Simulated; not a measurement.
Input file for the program: U-B3LYP/cc-pVTZ on CF, 2S+1 = 2, a point of a bond scan (R = 2.551 Å).

Input:
```yaml
crystal:
  periodic: [false, false, false]
  atoms:
    - {symbol: C, position_ang: [-0.00000000, -0.00000000, -0.76527781]}
    - {symbol: F, position_ang: [0.00000000, 0.00000000, 1.78564823]}
basis:
  gaussian:
    orbitals: cc-pVTZ
hamiltonian:
  xc: {name: B3LYP}
magnetization: {spin_polarized: true, initial_magnetization: 1}
```

Output:

```
WARN dft: RAYON_NUM_THREADS=1 ignored (pool sized by the plan → 1); use --threads N
Functional definition: B3LYP
integrals: 0.01 GiB planned
310 factors; their error is unknown
mean field: 0.12 GiB planned
mean field evaluation 1: about -3738.0070 eV, gradient 3.8e1 eV
mean field evaluation 2: about -3459.2734 eV, gradient 1.7e2 eV
mean field evaluation 4: about -3687.2668 eV, gradient 1.2e2 eV
mean field evaluation 8: about -3744.6152 eV, gradient 1.1e1 eV
mean field evaluation 16: about -3745.6802 eV, gradient 1.2e-5 eV
mean field evaluation 32: about -3743.8653 eV, gradient 7.7e0 eV
mean field evaluation 64: about -3745.1393 eV, gradient 6.3e0 eV
mean field -3745.68022168 eV, -137.6512092337 hartree, gradient 1.2e-5 eV, S^2 1.349865; 9 other end points of the search recorded, 0 dependent functions left out
reference -3745.68037909 eV, -137.6512150181 hartree; 8, 7 occupied and 52, 53 virtual orbitals, 310 factors
Total energy: -3745.68037909 eV, -137.6512150181 hartree
```

The run converged. Its determinant has ⟨S²⟩ = 1.35, a mixture of spin states.

Cost: around 3 core-seconds (rough).
